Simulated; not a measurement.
**What a trial cell of SiPb relaxes into**

These are results of DFT PBE, scalar-relativistic, plane waves, PAW, not measurements.

The start puts SiPb on the zinc blende structure type (F-43m, No. 216), with Si in place of Zn, Pb in place of S, at a guessed volume.

The final relaxation ran on this input, with the default PAW datasets:

```yaml
crystal:
  lattice:
    - [0.0, 3.1443860754, 3.1443860754]
    - [3.1443860754, 0.0, 3.1443860754]
    - [3.1443860754, 3.1443860754, 0.0]
  atoms:
    - { symbol: Si, position: [0.0, 0.0, 0.0] }
    - { symbol: Pb, position: [0.25, 0.25, 0.25] }
basis:
  ecutwfc: 420
kpoints:
  mp_grid: { grid: [16, 16, 16] }
hamiltonian:
  xc: pbe
scf:
  occupations: { method: gaussian, width: 0.1 }
output:
  forces: true
  stress: true
  eigenvalues: true
relax:
  adjacent_minimum: "off"
  f_tol: 0.01
  max_steps: 80
  cell: { stress_tol: 0.05 }
```

Launched as:

```bash
dft run input.yaml --threads 1 --pin off --max-ram 2560MiB --backend cpu --events-out ev --progress --plain --runs-dir out
```

It took 49 s on 1 thread of Arm Neoverse V1 (shared host), peak memory 0.44 GiB.

The program printed at the end:

```
SCF converged after 5 iterations
Free energy (F): -12541.323344 eV
Harris-Foulkes:  -12541.323344 eV  (|F-HF|=1.82e-12)
Internal energy: -12541.322649 eV  (E = F + TS)
E sigma→0 (E₀):  -12541.322996 eV
Entropy (-TS):   -0.000695 eV (-0.348 meV/atom)
Fermi energy:    6.660901 eV
--- Per-component energies (eV) ---
  E_band       = -87.810620
  E_kinetic    = 328.933193
  E_local      = -1394.253818  (includes V_loc(G=0)·N_el)
  E_nonlocal   = 376.070481
  E_hartree    = 560.850799
  E_xc         = -273.568672
  E_vxc        = -176.337213  (∫ρ·V_xc dr)
  E_paw        = -10922.194462  (= ΣΔE_a)
  E_vpaw       = -343.924924  (= ΣTr[D̂ρ^β])
  E_aug_tail   = 0.000055  (compensation charges beyond the density's cutoff)
  E_ewald      = -1217.160225
  E_smearing   = -0.000695  (= −TS)
  E_closure    = 0.000000  (closes the sum)
  Σ components = -12541.323344   (vs F -12541.323344, Δ=0.00e0)
--- Forces (eV/Å), atoms counted from 1 ---
  atom   1  Si     0.00000000     0.00000000     0.00000000
  atom   2  Pb     0.00000000     0.00000000     0.00000000
  max |Σ_I F_I| component: 1.30e-16 eV/Å
--- Stress (GPa, compression-positive) ---
        0.041305       0.000000       0.000000
        0.000000       0.041305       0.000000
        0.000000       0.000000       0.041305
  P = ⅓ Tr σ = 0.0413 GPa (0.413 kbar)
--- Relaxed structure (2 steps of the walk, 2 accepted, 1 SCFs on fresh bases) ---
  F+E_penalty+E_count = -12541.32334413 eV   max|allowed force component| = 9.252e-17 eV/Å   (the final SCF, on the basis selected at the relaxed cell)
  cell:  # Å, volume = 61.9441 Å³
    - [0.000000, 3.140436, 3.140436]
    - [3.140436, 0.000000, 3.140436]
    - [3.140436, 3.140436, 0.000000]
  atoms:
    - { symbol: Si, position: [0.000000, 0.000000, 0.000000] }
    - { symbol: Pb, position: [0.250000, 0.250000, 0.250000] }
```

Absolute energies hang on the potentials; compare differences alone.

The result has space group F-43m (No. 216). Around Si lie 4 Pb at 2.72 Å; Pb is coordinated by 4 Si at 2.72 Å.

Against the elements it lies at 0.45 eV/atom. Formation energies are uncorrected and refer to the elements' standard structures at the same level.

The k mesh leaves about 4 meV/atom of noise in metals. Spin–orbit coupling is left out.

A structure relaxed within its symmetry needn't be a true minimum.